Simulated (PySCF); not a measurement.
# C5H5F: core binding energies at several levels of theory, part 3 of 4

PySCF 2.14.0. Atoms count from 0.

## (7) Core holes by ΔSCF: HF, X2C

Job settings and geometry (Å):

```
{"job": {"kind": "xps", "xc": "HF"}, "charge": 0, "multiplicity": 1}
C      3.023628     0.474566     0.205852
C      1.838445     0.317057     0.409383
C      0.446936     0.131880     0.653477
F      0.093785     0.247001     1.942083
C     -0.473330    -0.135407    -0.283361
C     -1.923388    -0.325557    -0.012727
H      4.073387     0.612923     0.022634
H     -0.107943    -0.214219    -1.310426
H     -2.255212    -1.326454    -0.335408
H     -2.150893    -0.212029     1.055026
H     -2.527116     0.403814    -0.577848
```

Method: delta-SCF UKS HF, pcX-2 on the ionised atom, pcseg-1 elsewhere, spin-free X2C.

What it wrote:

```text
ground state, core basis on atom 0 (C), 140 functions
  cycle   1  E = -291.59403771  |g| = 5.84e-01
  cycle   2  E = -291.67351015  |g| = 3.00e-01
  cycle   3  E = -291.69124907  |g| = 8.74e-02
  cycle   4  E = -291.69329472  |g| = 2.87e-02
  cycle   5  E = -291.69352140  |g| = 6.91e-03
  cycle   6  E = -291.69353917  |g| = 2.57e-03
  cycle   7  E = -291.69354288  |g| = 8.47e-04
  cycle   8  E = -291.69354357  |g| = 3.80e-04
  E(ground) = -291.69354357 Eh
hole in C 1s of atom 0
  cycle   1  E = -280.43638526  |g| = 1.49e+00
  cycle   2  E = -280.67445890  |g| = 9.74e-01
  cycle   3  E = -280.99455841  |g| = 1.96e-01
  cycle   4  E = -281.01184733  |g| = 5.69e-02
  cycle   5  E = -281.01436655  |g| = 2.91e-02
  cycle   6  E = -281.01618121  |g| = 2.50e-02
  cycle   7  E = -281.01870428  |g| = 2.21e-02
  cycle   8  E = -281.02301221  |g| = 1.71e-02
  cycle   9  E = -281.02592905  |g| = 8.45e-03
  cycle  10  E = -281.02593505  |g| = 7.74e-03
  cycle  11  E = -281.02628735  |g| = 5.95e-03
  cycle  12  E = -281.02662692  |g| = 4.65e-03
  cycle  13  E = -281.02693927  |g| = 2.92e-03
  cycle  14  E = -281.02697851  |g| = 1.31e-03
  cycle  15  E = -281.02698998  |g| = 1.01e-03
  cycle  16  E = -281.02699248  |g| = 5.78e-04
  cycle  17  E = -281.02699485  |g| = 2.76e-04
  E(ion) = -281.02699485 Eh   <S^2> = 1.3331   hole on atom = 1.000   binding energy = 290.252 eV
ground state, core basis on atom 1 (C), 140 functions
  cycle   1  E = -291.69571895  |g| = 2.84e-02
  cycle   2  E = -291.69580915  |g| = 1.01e-02
  cycle   3  E = -291.69582746  |g| = 6.09e-03
  cycle   4  E = -291.69583613  |g| = 4.18e-04
  E(ground) = -291.69583613 Eh
hole in C 1s of atom 1
  cycle   1  E = -280.43689892  |g| = 1.50e+00
  cycle   2  E = -280.65942402  |g| = 9.73e-01
  cycle   3  E = -280.97249688  |g| = 2.24e-01
  cycle   4  E = -280.99366614  |g| = 5.72e-02
  cycle   5  E = -280.99614461  |g| = 2.83e-02
  cycle   6  E = -280.99807377  |g| = 2.63e-02
  cycle   7  E = -281.00111724  |g| = 2.50e-02
  cycle   8  E = -281.00497353  |g| = 2.36e-02
  cycle   9  E = -281.00999482  |g| = 1.97e-02
  cycle  10  E = -281.01339368  |g| = 1.47e-02
  cycle  11  E = -281.01503087  |g| = 9.94e-03
  cycle  12  E = -281.01586718  |g| = 5.14e-03
  cycle  13  E = -281.01596787  |g| = 3.22e-03
  cycle  14  E = -281.01597146  |g| = 2.11e-03
  cycle  15  E = -281.01600263  |g| = 7.15e-04
  cycle  16  E = -281.01600519  |g| = 2.37e-04
  E(ion) = -281.01600519 Eh   <S^2> = 1.5448   hole on atom = 1.000   binding energy = 290.613 eV
ground state, core basis on atom 2 (C), 140 functions
  cycle   1  E = -291.69844177  |g| = 3.65e-02
  cycle   2  E = -291.69865120  |g| = 8.78e-03
  cycle   3  E = -291.69867070  |g| = 4.39e-03
  cycle   4  E = -291.69867525  |g| = 1.07e-03
  cycle   5  E = -291.69867571  |g| = 5.11e-04
  cycle   6  E = -291.69867583  |g| = 1.22e-04
  E(ground) = -291.69867583 Eh
hole in C 1s of atom 2
  cycle   1  E = -280.34855626  |g| = 1.50e+00
  cycle   2  E = -280.60493941  |g| = 9.56e-01
  cycle   3  E = -280.90134803  |g| = 1.85e-01
  cycle   4  E = -280.91620862  |g| = 6.47e-02
  cycle   5  E = -280.91882677  |g| = 2.69e-02
  cycle   6  E = -280.92008444  |g| = 1.85e-02
  cycle   7  E = -280.92120848  |g| = 1.42e-02
  cycle   8  E = -280.92215714  |g| = 1.17e-02
  cycle   9  E = -280.92314691  |g| = 9.28e-03
  cycle  10  E = -280.92389150  |g| = 7.35e-03
  cycle  11  E = -280.92429524  |g| = 6.68e-03
  cycle  12  E = -280.92469882  |g| = 5.85e-03
  cycle  13  E = -280.92520217  |g| = 4.55e-03
  cycle  14  E = -280.92548636  |g| = 3.23e-03
  cycle  15  E = -280.92558768  |g| = 2.19e-03
  cycle  16  E = -280.92563187  |g| = 1.28e-03
  cycle  17  E = -280.92564273  |g| = 7.36e-04
  cycle  18  E = -280.92564669  |g| = 4.22e-04
  E(ion) = -280.92564669 Eh   <S^2> = 1.1840   hole on atom = 1.000   binding energy = 293.149 eV
ground state, core basis on atom 3 (F), 140 functions
  cycle   1  E = -291.74475736  |g| = 4.09e-02
  cycle   2  E = -291.74488726  |g| = 1.03e-02
  cycle   3  E = -291.74490294  |g| = 5.78e-03
  cycle   4  E = -291.74490836  |g| = 9.31e-04
  cycle   5  E = -291.74490878  |g| = 5.36e-04
  cycle   6  E = -291.74490887  |g| = 1.17e-04
  E(ground) = -291.74490887 Eh
hole in F 1s of atom 3
  cycle   1  E = -265.40939145  |g| = 2.56e+00
  cycle   2  E = -266.07250362  |g| = 1.18e+00
  cycle   3  E = -266.30805988  |g| = 9.37e-02
  cycle   4  E = -266.31076097  |g| = 3.76e-02
  cycle   5  E = -266.31141525  |g| = 1.43e-02
  cycle   6  E = -266.31161860  |g| = 5.70e-03
  cycle   7  E = -266.31165912  |g| = 2.52e-03
  cycle   8  E = -266.31167027  |g| = 1.29e-03
  cycle   9  E = -266.31167645  |g| = 9.79e-04
  cycle  10  E = -266.31168133  |g| = 8.31e-04
  cycle  11  E = -266.31168628  |g| = 7.40e-04
  cycle  12  E = -266.31169183  |g| = 6.72e-04
  cycle  13  E = -266.31169770  |g| = 6.26e-04
  cycle  14  E = -266.31170108  |g| = 6.20e-04
  cycle  15  E = -266.31170217  |g| = 6.22e-04
  cycle  16  E = -266.31169866  |g| = 6.00e-04
  cycle  17  E = -266.31168578  |g| = 5.02e-04
  cycle  18  E = -266.31167313  |g| = 3.75e-04
  E(ion) = -266.31167313 Eh   <S^2> = 0.7636   hole on atom = 1.000   binding energy = 692.074 eV
ground state, core basis on atom 4 (C), 140 functions
  cycle   1  E = -291.69236710  |g| = 5.91e-02
  cycle   2  E = -291.69272835  |g| = 3.46e-02
  cycle   3  E = -291.69291466  |g| = 3.44e-03
  cycle   4  E = -291.69291810  |g| = 9.87e-04
  cycle   5  E = -291.69291841  |g| = 4.61e-04
  E(ground) = -291.69291841 Eh
hole in C 1s of atom 4
  cycle   1  E = -280.43002571  |g| = 1.50e+00
  cycle   2  E = -280.71527975  |g| = 9.23e-01
  cycle   3  E = -281.00404572  |g| = 1.32e-01
  cycle   4  E = -281.01338472  |g| = 3.99e-02
  cycle   5  E = -281.01483869  |g| = 2.45e-02
  cycle   6  E = -281.01607587  |g| = 1.69e-02
  cycle   7  E = -281.01697291  |g| = 1.28e-02
  cycle   8  E = -281.01774854  |g| = 1.08e-02
  cycle   9  E = -281.01849972  |g| = 8.47e-03
  cycle  10  E = -281.01915157  |g| = 6.52e-03
  cycle  11  E = -281.01949623  |g| = 5.69e-03
  cycle  12  E = -281.01976907  |g| = 5.08e-03
  cycle  13  E = -281.02010320  |g| = 4.18e-03
  cycle  14  E = -281.02039499  |g| = 2.96e-03
  cycle  15  E = -281.02049128  |g| = 2.29e-03
  cycle  16  E = -281.02054071  |g| = 1.50e-03
  cycle  17  E = -281.02056233  |g| = 8.94e-04
  cycle  18  E = -281.02056979  |g| = 5.15e-04
  cycle  19  E = -281.02057099  |g| = 2.35e-04
  E(ion) = -281.02057099 Eh   <S^2> = 1.1295   hole on atom = 1.000   binding energy = 290.409 eV
ground state, core basis on atom 5 (C), 140 functions
  cycle   1  E = -291.68871242  |g| = 2.50e-02
  cycle   2  E = -291.68878504  |g| = 4.78e-03
  cycle   3  E = -291.68879151  |g| = 2.36e-03
  cycle   4  E = -291.68879296  |g| = 4.71e-04
  E(ground) = -291.68879296 Eh
hole in C 1s of atom 5
  cycle   1  E = -280.44483410  |g| = 1.49e+00
  cycle   2  E = -280.81294039  |g| = 7.31e-01
  cycle   3  E = -280.98825342  |g| = 1.02e-01
  cycle   4  E = -280.99282603  |g| = 2.70e-02
  cycle   5  E = -280.99339371  |g| = 1.66e-02
  cycle   6  E = -280.99383918  |g| = 9.77e-03
  cycle   7  E = -280.99403350  |g| = 4.62e-03
  cycle   8  E = -280.99408566  |g| = 2.45e-03
  cycle   9  E = -280.99410367  |g| = 1.95e-03
  cycle  10  E = -280.99411696  |g| = 1.92e-03
  cycle  11  E = -280.99412480  |g| = 1.93e-03
  cycle  12  E = -280.99410863  |g| = 1.90e-03
  cycle  13  E = -280.99403572  |g| = 1.74e-03
  cycle  14  E = -280.99399532  |g| = 1.62e-03
  cycle  15  E = -280.99396996  |g| = 1.43e-03
  cycle  16  E = -280.99395685  |g| = 1.16e-03
  cycle  17  E = -280.99394845  |g| = 7.51e-04
  cycle  18  E = -280.99394677  |g| = 4.85e-04
  E(ion) = -280.99394677 Eh   <S^2> = 0.7989   hole on atom = 1.000   binding energy = 291.022 eV
```

Wall time 53 s (1 thread of Arm Neoverse N1, shared host); peak memory 0.54 GiB.

The holes in one table. −ε is the ground-state orbital energy:

| hole | stands for | environment | ΔSCF (eV) | −ε (eV) | ⟨S²⟩ |
| --- | --- | --- | --- | --- | --- |
| C1s on C0 | C0 | terminal alkyne carbon | 290.25 (doubtful) | 306.3 | 1.333 |
| C1s on C1 | C1 | alkyne carbon | 290.61 (doubtful) | 306.4 | 1.545 |
| C1s on C2 | C2 | fully substituted alkene carbon | 293.15 (doubtful) | 308.9 | 1.184 |
| F1s on F3 | F3 | vinylic fluorine | 692.07 | 716.6 | 0.764 |
| C1s on C4 | C4 | alkene CH | 290.41 (doubtful) | 306.5 | 1.130 |
| C1s on C5 | C5 | allylic methyl carbon | 291.02 | 306.0 | 0.799 |

Doubtful: the ion did not converge, its hole moved, or its ⟨S²⟩ is well above 0.75.

## (8) X-ray photoelectron lines: SCAN, X2C

Same as in step 7 but for these lines:

```diff
@@ -1,2 +1,2 @@
-{"job": {"kind": "xps", "xc": "HF"}, "charge": 0, "multiplicity": 1}
+{"job": {"kind": "xps", "basis": "pcX-1"}, "charge": 0, "multiplicity": 1}
 C      3.023628     0.474566     0.205852
```

With the program's defaults for keys left out, this is: delta-SCF UKS SCAN, pcX-1 on the ionised atom, pcseg-1 elsewhere, spin-free X2C.

What it wrote:

```text
ground state, core basis on atom 0 (C), 119 functions
  cycle   1  E = -293.19326263  |g| = 5.50e-01
  cycle   2  E = -293.14123605  |g| = 7.40e-01
  cycle   3  E = -293.25416176  |g| = 1.63e-01
  cycle   4  E = -293.26058859  |g| = 5.88e-02
  cycle   5  E = -293.26128031  |g| = 3.06e-02
  cycle   6  E = -293.26147100  |g| = 1.02e-02
  cycle   7  E = -293.26149393  |g| = 4.68e-03
  cycle   8  E = -293.26150052  |g| = 1.01e-03
  cycle   9  E = -293.26150137  |g| = 2.73e-04
  E(ground) = -293.26712089 Eh
hole in C 1s of atom 0
  cycle   1  E = -282.00266067  |g| = 1.50e+00
  cycle   2  E = -280.12035101  |g| = 2.22e+00
  cycle   3  E = -282.32610862  |g| = 6.38e-01
  cycle   4  E = -282.45799354  |g| = 4.39e-01
  cycle   5  E = -282.55557705  |g| = 2.31e-01
  cycle   6  E = -282.58095613  |g| = 6.24e-02
  cycle   7  E = -282.58304101  |g| = 1.89e-02
  cycle   8  E = -282.58336521  |g| = 1.10e-02
  cycle   9  E = -282.58356058  |g| = 6.91e-03
  cycle  10  E = -282.58370278  |g| = 5.25e-03
  cycle  11  E = -282.58373780  |g| = 3.58e-03
  cycle  12  E = -282.58374984  |g| = 1.55e-03
  cycle  13  E = -282.58375157  |g| = 7.29e-04
  cycle  14  E = -282.58375185  |g| = 3.21e-04
  E(ion) = -282.58901764 Eh   <S^2> = 0.8476   hole on atom = 1.000   binding energy = 290.566 eV
ground state, core basis on atom 1 (C), 119 functions
  cycle   1  E = -293.26011656  |g| = 6.23e-02
  cycle   2  E = -293.25293981  |g| = 1.74e-01
  cycle   3  E = -293.26102910  |g| = 1.01e-02
  cycle   4  E = -293.26105318  |g| = 4.84e-03
  cycle   5  E = -293.26105972  |g| = 1.07e-03
  cycle   6  E = -293.26105783  |g| = 3.92e-04
  E(ground) = -293.26686577 Eh
hole in C 1s of atom 1
  cycle   1  E = -281.99731679  |g| = 1.51e+00
  cycle   2  E = -280.90179990  |g| = 2.01e+00
  cycle   3  E = -282.38421115  |g| = 6.18e-01
  cycle   4  E = -282.50785900  |g| = 3.33e-01
  cycle   5  E = -282.55599285  |g| = 1.13e-01
  cycle   6  E = -282.56133004  |g| = 5.92e-02
  cycle   7  E = -282.56282627  |g| = 2.65e-02
  cycle   8  E = -282.56339372  |g| = 1.32e-02
  cycle   9  E = -282.56367412  |g| = 9.00e-03
  cycle  10  E = -282.56397176  |g| = 6.76e-03
  cycle  11  E = -282.56425361  |g| = 5.16e-03
  cycle  12  E = -282.56441793  |g| = 3.49e-03
  cycle  13  E = -282.56446928  |g| = 2.24e-03
  cycle  14  E = -282.56448214  |g| = 1.19e-03
  cycle  15  E = -282.56448789  |g| = 6.74e-04
  cycle  16  E = -282.56448815  |g| = 3.61e-04
  E(ion) = -282.56934068 Eh   <S^2> = 0.9172   hole on atom = 1.000   binding energy = 291.094 eV
ground state, core basis on atom 2 (C), 119 functions
  cycle   1  E = -293.25926418  |g| = 4.50e-02
  cycle   2  E = -293.25763913  |g| = 8.96e-02
  cycle   3  E = -293.25954370  |g| = 2.39e-02
  cycle   4  E = -293.25969534  |g| = 6.22e-03
  cycle   5  E = -293.25970228  |g| = 2.45e-03
  cycle   6  E = -293.25970380  |g| = 5.45e-04
  cycle   7  E = -293.25970414  |g| = 2.61e-04
  E(ground) = -293.26515239 Eh
hole in C 1s of atom 2
  cycle   1  E = -281.90978101  |g| = 1.51e+00
  cycle   2  E = -280.22860048  |g| = 2.33e+00
  cycle   3  E = -282.21909589  |g| = 7.04e-01
  cycle   4  E = -282.28740907  |g| = 5.73e-01
  cycle   5  E = -282.46249830  |g| = 1.72e-01
  cycle   6  E = -282.47529801  |g| = 8.83e-02
  cycle   7  E = -282.47853457  |g| = 2.16e-02
  cycle   8  E = -282.47883063  |g| = 9.38e-03
  cycle   9  E = -282.47894433  |g| = 6.40e-03
  cycle  10  E = -282.47902662  |g| = 5.28e-03
  cycle  11  E = -282.47910822  |g| = 3.44e-03
  cycle  12  E = -282.47916226  |g| = 2.47e-03
  cycle  13  E = -282.47918910  |g| = 1.25e-03
  cycle  14  E = -282.47919882  |g| = 6.75e-04
  cycle  15  E = -282.47920138  |g| = 3.80e-04
  E(ion) = -282.48466104 Eh   <S^2> = 0.8397   hole on atom = 1.000   binding energy = 293.352 eV
ground state, core basis on atom 3 (F), 119 functions
  cycle   1  E = -293.25627633  |g| = 3.97e-02
  cycle   2  E = -293.25590543  |g| = 4.75e-02
  cycle   3  E = -293.25634020  |g| = 2.07e-02
  cycle   4  E = -293.25641131  |g| = 1.30e-02
  cycle   5  E = -293.25645179  |g| = 2.62e-03
  cycle   6  E = -293.25645297  |g| = 9.49e-04
  cycle   7  E = -293.25645337  |g| = 2.58e-04
  E(ground) = -293.26360865 Eh
hole in F 1s of atom 3
  cycle   1  E = -266.89306156  |g| = 2.57e+00
  cycle   2  E = -266.19565555  |g| = 2.38e+00
  cycle   3  E = -267.26777770  |g| = 9.62e-01
  cycle   4  E = -267.50761374  |g| = 7.02e-01
  cycle   5  E = -267.75255614  |g| = 2.25e-01
  cycle   6  E = -267.77582135  |g| = 9.08e-02
  cycle   7  E = -267.77920595  |g| = 4.59e-02
  cycle   8  E = -267.78058539  |g| = 4.82e-03
  cycle   9  E = -267.78059954  |g| = 2.43e-03
  cycle  10  E = -267.78060610  |g| = 1.17e-03
  cycle  11  E = -267.78060820  |g| = 9.16e-04
  cycle  12  E = -267.78061390  |g| = 7.61e-04
  cycle  13  E = -267.78061806  |g| = 4.15e-04
  E(ion) = -267.79401693 Eh   <S^2> = 0.7590   hole on atom = 1.000   binding energy = 693.063 eV
ground state, core basis on atom 4 (C), 119 functions
  cycle   1  E = -293.25968092  |g| = 4.04e-02
  cycle   2  E = -293.25868369  |g| = 7.19e-02
  cycle   3  E = -293.25995735  |g| = 1.36e-02
  cycle   4  E = -293.26000011  |g| = 6.72e-03
  cycle   5  E = -293.26000845  |g| = 2.57e-03
  cycle   6  E = -293.26001008  |g| = 1.06e-03
  cycle   7  E = -293.26001085  |g| = 1.69e-04
  E(ground) = -293.26561209 Eh
hole in C 1s of atom 4
  cycle   1  E = -281.99738115  |g| = 1.51e+00
  cycle   2  E = -280.81346542  |g| = 2.04e+00
  cycle   3  E = -282.33885073  |g| = 6.63e-01
  cycle   4  E = -282.38878388  |g| = 5.68e-01
  cycle   5  E = -282.56072885  |g| = 1.95e-01
  cycle   6  E = -282.57961289  |g| = 5.90e-02
  cycle   7  E = -282.58077131  |g| = 2.31e-02
  cycle   8  E = -282.58105148  |g| = 7.76e-03
  cycle   9  E = -282.58114413  |g| = 4.70e-03
  cycle  10  E = -282.58119586  |g| = 3.43e-03
  cycle  11  E = -282.58123963  |g| = 2.61e-03
  cycle  12  E = -282.58126222  |g| = 1.53e-03
  cycle  13  E = -282.58126821  |g| = 7.97e-04
  cycle  14  E = -282.58127086  |g| = 4.52e-04
  E(ion) = -282.58672200 Eh   <S^2> = 0.8128   hole on atom = 1.000   binding energy = 290.587 eV
ground state, core basis on atom 5 (C), 119 functions
  cycle   1  E = -293.25806978  |g| = 4.23e-02
  cycle   2  E = -293.25721877  |g| = 6.81e-02
  cycle   3  E = -293.25838674  |g| = 1.81e-02
  cycle   4  E = -293.25847153  |g| = 5.95e-03
  cycle   5  E = -293.25847628  |g| = 4.60e-03
  cycle   6  E = -293.25847910  |g| = 3.46e-04
  E(ground) = -293.26358338 Eh
hole in C 1s of atom 5
  cycle   1  E = -282.00722688  |g| = 1.50e+00
  cycle   2  E = -281.28566948  |g| = 1.79e+00
  cycle   3  E = -282.41322727  |g| = 5.08e-01
  cycle   4  E = -282.41557429  |g| = 4.90e-01
  cycle   5  E = -282.55290102  |g| = 1.34e-01
  cycle   6  E = -282.55832450  |g| = 8.98e-02
  cycle   7  E = -282.56249917  |g| = 1.58e-02
  cycle   8  E = -282.56260003  |g| = 8.06e-03
  cycle   9  E = -282.56262949  |g| = 2.54e-03
  cycle  10  E = -282.56263620  |g| = 1.24e-03
  cycle  11  E = -282.56264074  |g| = 8.26e-04
  cycle  12  E = -282.56264310  |g| = 6.59e-04
  cycle  13  E = -282.56264488  |g| = 4.85e-04
  E(ion) = -282.56712622 Eh   <S^2> = 0.7685   hole on atom = 1.000   binding energy = 291.065 eV
```

Run time: 54 s. Hardware: 1 thread of Arm Neoverse N1, shared host; peak memory 0.54 GiB.

The holes in one table. −ε is the ground-state orbital energy:

| hole | stands for | environment | ΔSCF (eV) | −ε (eV) | ⟨S²⟩ |
| --- | --- | --- | --- | --- | --- |
| C1s on C0 | C0 | terminal alkyne carbon | 290.57 | 274.0 | 0.848 |
| C1s on C1 | C1 | alkyne carbon | 291.09 (doubtful) | 274.1 | 0.917 |
| C1s on C2 | C2 | fully substituted alkene carbon | 293.35 | 276.5 | 0.840 |
| F1s on F3 | F3 | vinylic fluorine | 693.06 | 666.9 | 0.759 |
| C1s on C4 | C4 | alkene CH | 290.59 | 274.1 | 0.813 |
| C1s on C5 | C5 | allylic methyl carbon | 291.07 | 273.8 | 0.768 |

Doubtful: the ion did not converge, its hole moved, or its ⟨S²⟩ is well above 0.75.

(Part 3 of 4 ends here.)
